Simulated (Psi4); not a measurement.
**MP2/pcseg-4 (density fitting, density fitting for correlation, sweep point 5) run of S2F2 (Difluorodisulfane)**

Aim: the vertical ionisation energy of S2F2 (Difluorodisulfane) at MP2/pcseg-4 (density fitting, density fitting for correlation, sweep point 5), from 2 runs. 

Program for the calculation: Psi4 1.11.

## Step 1: Starting point

The species is S2F2 (4 atoms), meant as a singlet with charge 0. SMILES: `FSSF`. The shape is that of a GFN2-xTB optimisation.

Bond lengths: F1–S2 1.695 Å, S2–S3 1.921 Å, S3–F4 1.694 Å. Angles: F1–S2–S3 106.1°, S2–S3–F4 105.9°.

## Step 2: The energy at MP2/pcseg-4 (density fitting, density fitting for correlation, sweep point 5)

Contents of job.inp:

```
memory 1600 MB

molecule geom {
  0 1
  F     -3.41537761    -0.41893338    -1.18648344
  S     -0.86766775     1.52215550    -1.17854659
  S      1.99475710    -0.57358857    -0.41158235
  F      2.28826936    -0.52961464     2.77661239
  units au
  symmetry c1
}

set basis pcseg-4
set reference rhf
set puream true
set scf_type df
set num_frozen_docc 12

energy("mp2")
print_variables()
```

On the command line:

```
$ psi4 -n 1 job.inp job.out
```

job.out:

```text
[...]
  Running in c1 symmetry.
[...]
  Nuclear repulsion =  224.834004836040720
[...]
  Multiplicity = 1
[...]
  Nalpha       = 25
  Nbeta        = 25
[...]
    Number of basis functions: 412
[...]
   @DF-RHF iter   1:  -993.91067666813603   -5.38306e-01   1.15991e-03 DIIS/ADIIS
[...]
   @DF-RHF iter  12:  -994.01597005467511   -7.00311e-11   4.55487e-09 DIIS
[...]
    Orbital Energies [Eh]
    ---------------------
    Doubly Occupied:
       1A    -92.050683     2A    -92.050541     3A    -26.315766
       4A    -26.315650     5A     -9.080185     6A     -9.079790
       7A     -6.760738     8A     -6.760233     9A     -6.759528
      10A     -6.759079    11A     -6.758792    12A     -6.758647
      13A     -1.599584    14A     -1.596152    15A     -1.118308
      16A     -0.893049    17A     -0.723819    18A     -0.695933
      19A     -0.695358    20A     -0.677283    21A     -0.676038
      22A     -0.626715    23A     -0.517333    24A     -0.442569
      25A     -0.438184
[...]
  @DF-RHF Final Energy:  -994.01597005467511
   => Energetics <=
    Nuclear Repulsion Energy =            224.8340048360407195
    One-Electron Energy =               -1825.4000369811528799
    Two-Electron Energy =                 606.5500620904369953
    Total Energy =                       -994.0159700546751083
[...]
 Multipole Moments:
 ------------------------------------------------------------------------------------
     Multipole            Electronic (a.u.)      Nuclear  (a.u.)        Total (a.u.)
 ------------------------------------------------------------------------------------
 L = 1.  Multiply by 2.5417464519 to convert [e a0] to [Debye]
 Dipole X            :         -0.2914578            0.7175955            0.4261377
 Dipole Y            :         -0.2478402            0.6039227            0.3560825
 Dipole Z            :          0.4146160           -1.0123951           -0.5977792
 Magnitude           :                                                    0.8159216
[...]
```

It took 17 s on 1 thread of AMD EPYC 9R45 (Zen 5), shared host; peak memory 1.5 GiB.

## Step 3: The doublet cation

Contents of input.in:

```
memory 1600 MB

molecule m {
  1 2
  F     -3.41537761    -0.41893338    -1.18648344
  S     -0.86766775     1.52215550    -1.17854659
  S      1.99475710    -0.57358857    -0.41158235
  F      2.28826936    -0.52961464     2.77661239
  units bohr
  symmetry c1
}

set {
  basis           pcseg-4
  reference       uhf
  puream          true
  scf_type        df
  num_frozen_docc 12
  maxiter         150
}

energy_value, wavefunction = energy("mp2", return_wfn=True)
print_variables()
```

On the command line:

```
$ psi4 -i input.in -o input.out -n 1
```

input.out:

```text
[...]
  Running in c1 symmetry.
[...]
  Nuclear repulsion =  224.834004836040720
[...]
  Multiplicity = 2
[...]
  Nalpha       = 25
  Nbeta        = 24
[...]
    Number of basis functions: 412
[...]
   @DF-UHF iter   1:  -993.45020023255540   -7.78294e-02   1.32361e-03 DIIS/ADIIS
[...]
   @DF-UHF iter  26:  -993.62322739437388   -1.55978e-10   8.62508e-09 DIIS
[...]
   @S^2 Observed:                8.644876776E-01
[...]
    Orbital Energies [Eh]
    ---------------------
    Alpha Occupied:
       1A    -92.362767     2A    -92.362358     3A    -26.580755
       4A    -26.580643     5A     -9.387769     6A     -9.387235
       7A     -7.077162     8A     -7.076724     9A     -7.064893
      10A     -7.064025    11A     -7.062907    12A     -7.062513
      13A     -1.856334    14A     -1.852137    15A     -1.417227
      16A     -1.181132    17A     -0.988921    18A     -0.955863
      19A     -0.953475    20A     -0.932428    21A     -0.924491
      22A     -0.895023    23A     -0.790491    24A     -0.759603
      25A     -0.733953
    Alpha Virtual:
[...]
  @DF-UHF Final Energy:  -993.62322739437388
   => Energetics <=
    Nuclear Repulsion Energy =            224.8340048360407195
    One-Electron Energy =               -1811.4902454744287752
    Two-Electron Energy =                 593.0330132440141142
    Total Energy =                       -993.6232273943738846
  UHF NO Occupations:
  HONO-2 :   23  A 1.9973005
  HONO-1 :   24  A 1.9510587
[...]
 Multipole Moments:
 ------------------------------------------------------------------------------------
     Multipole            Electronic (a.u.)      Nuclear  (a.u.)        Total (a.u.)
 ------------------------------------------------------------------------------------
 L = 1.  Multiply by 2.5417464519 to convert [e a0] to [Debye]
 Dipole X            :         -0.1374354            0.7175955            0.5801601
 Dipole Y            :         -0.1196373            0.6039227            0.4842854
 Dipole Z            :          0.1980560           -1.0123951           -0.8143391
 Magnitude           :                                                    1.1109754
[...]
```

Wall time 33 s (1 thread of AMD EPYC 9R45 (Zen 5), shared host); peak memory 1.5 GiB.

## Step 4: Results

Level: MP2/pcseg-4 (density fitting, density fitting for correlation, sweep point 5), 12 core orbitals frozen.

```
                                                                  quantity          value
                                                singlet S2F2: total energy  -994.98126 Eh
                         singlet S2F2: HOMO energy (Hartree–Fock orbitals)      -11.92 eV
                         singlet S2F2: LUMO energy (Hartree–Fock orbitals)        1.43 eV
                       singlet S2F2: HOMO–LUMO gap (Hartree–Fock orbitals)       13.35 eV
                singlet S2F2: correlation energy (12 core orbitals frozen)     -965.3 mEh
                                              doublet cation: total energy  -994.56185 Eh
doublet cation: HOMO energy (Hartree–Fock orbitals) (highest over α and β)      -18.11 eV
 doublet cation: LUMO energy (Hartree–Fock orbitals) (lowest over α and β)       -9.51 eV
              doublet cation: correlation energy (12 core orbitals frozen)     -938.6 mEh
                         doublet cation: ⟨S²⟩ of the reference determinant          0.864
                        vertical ionisation energy (to the doublet cation)      11.413 eV
```

**Reading.** The vertical ionisation energy comes to 11.41 eV (263 kcal/mol). ⟨S²⟩ (doublet cation) is 0.86 where a pure doublet has 0.75: the reference is spin-contaminated.
